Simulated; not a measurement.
Input file:

```yaml
crystal:
  periodic: [false, false, false]
  atoms:
    - {symbol: N, position_ang: [0.000000, -0.685331, 1.792532]}
    - {symbol: Si, position_ang: [0.000000, 0.589517, 0.656379]}
    - {symbol: P, position_ang: [0.000000, -0.257823, -1.341581]}
    - {symbol: H, position_ang: [0.000000, 1.019996, -1.972718]}
basis:
  gaussian: {orbitals: cc-pVDZ}
magnetization: {spin_polarized: false, initial_magnetization: 1}
correlation: {method: ccsdt_q, electrons: outside_noble_gas}
```

```sh
$ dft run in.yaml --threads 1 --pin off --events-out ev --progress --plain --max-ram 2393MiB
```

The program prints:

```
1054 factors; integrals over basis functions are off by at most 2.4e-7 eV
mean field evaluation 1: about -18617.6900 eV, gradient 5.0e1 eV
mean field evaluation 2: about -18617.7336 eV, gradient 5.0e1 eV
mean field evaluation 4: about -18625.1094 eV, gradient 1.7e1 eV
mean field evaluation 8: about -18626.9273 eV, gradient 1.6e0 eV
mean field evaluation 16: about -18627.0329 eV, gradient 8.3e-3 eV
mean field evaluation 32: about -18625.5432 eV, gradient 5.8e-1 eV
mean field evaluation 64: about -18626.8651 eV, gradient 1.6e-1 eV
mean field evaluation 96: about -18620.5523 eV, gradient 1.2e1 eV
mean field evaluation 128: about -18627.0178 eV, gradient 5.2e-1 eV
mean field evaluation 160: about -18626.8637 eV, gradient 2.9e-1 eV
...
mean field evaluation 1632: about -18627.2260 eV, gradient 1.2e0 eV
mean field evaluation 1664: about -18626.6033 eV, gradient 6.3e0 eV
mean field evaluation 1696: about -18627.3285 eV, gradient 1.5e-1 eV
mean field evaluation 1728: about -18627.3237 eV, gradient 1.3e-1 eV
mean field evaluation 1760: about -18628.2182 eV, gradient 5.0e-1 eV
mean field evaluation 1792: about -18628.4050 eV, gradient 2.1e-1 eV
mean field evaluation 1824: about -18622.3826 eV, gradient 1.2e1 eV
mean field evaluation 1856: about -18624.7640 eV, gradient 8.5e0 eV
mean field evaluation 1888: about -18626.8187 eV, gradient 9.6e-1 eV
determinant -18627.03291939 eV, -684.5308339312 hartree, with singles and doubles -18637.86656878 eV, -684.9289632029 hartree
determinant -18626.86705437 eV, -684.5247385041 hartree, with singles and doubles -18637.85202311 eV, -684.9284286596 hartree
determinant -18626.35688164 eV, -684.5059900021 hartree, with singles and doubles -18637.90333787 eV, -684.9303144419 hartree
determinant -18626.02048497 eV, -684.4936276526 hartree, with singles and doubles -18636.69839672 eV, -684.8860336714 hartree
determinant -18625.98193495 eV, -684.4922109655 hartree, with singles and doubles -18636.41057371 eV, -684.8754563712 hartree
determinant -18625.79851295 eV, -684.4854703311 hartree, with singles and doubles -18636.42958522 eV, -684.8761550312 hartree
determinant -18625.60153199 eV, -684.4782314145 hartree, with singles and doubles -18636.58759151 eV, -684.8819616551 hartree
determinant -18624.53983364 eV, -684.4392147197 hartree, with singles and doubles -18633.92615677 eV, -684.7841557323 hartree
determinant -18627.03291939 eV, -684.5308339312 hartree, with singles and doubles -18637.94042100 eV, -684.9316772221 hartree
determinant -18626.86705437 eV, -684.5247385041 hartree, with singles and doubles -18637.95821508 eV, -684.9323311422 hartree
determinant -18626.35688164 eV, -684.5059900021 hartree, with singles and doubles -18637.92645395 eV, -684.9311639423 hartree
mean field evaluation 1920: about -18626.3569 eV, gradient 1.3e-6 eV
unrestricted determinant -18629.07748789 eV, -684.6059704378 hartree, S^2 2.1331
11 core orbitals not correlated: weight in the atoms' cores, before any rotation towards them, 1.000 or more for the frozen orbitals, at most 0.000 for the correlated occupied ones
reference -18626.35688164 eV, -684.5059900021 hartree; 8, 7 occupied and 36, 37 virtual orbitals, 1054 factors
second order -10.80777900 eV of doubles, -0.26107557 eV of singles
Error: under a level shift the run must finish in double precision, so it needs 3.15 GiB of memory by its plan, which may be too low or too high, and 2.33 GiB are given
refused for memory
```

The run gave no result to rely on (out of memory).

Ran on 1 thread of Arm Neoverse V2, shared host: 83 s wall, 1.8 GiB peak host memory.
